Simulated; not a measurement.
Atom: B, net charge 0, doublet state.

Basis-set convergence of Hartree-Fock and CCSD correlation energies (hartree) with the program. Correlated levels leave the core frozen unless marked. Open shells are spin-unrestricted. No spin-orbit coupling. No relativistic terms.

```tsv
basis	functions	E(HF)	E(corr, CCSD)
def2-SVPD	20	-24.50142	-0.05915
def2-TZVPPD	37	-24.53238	-0.06433
def2-QZVPPD	63	-24.53310	-0.06621
```

Extrapolating the two largest sets (X = 3 and 4) as X^-3: E(corr) = (64·(-0.06621) - 27·(-0.06433))/37 = -0.0676 Eh, an estimate of the basis-set limit. The largest set recovers 98.0 % of it, the smallest 87.5 %.
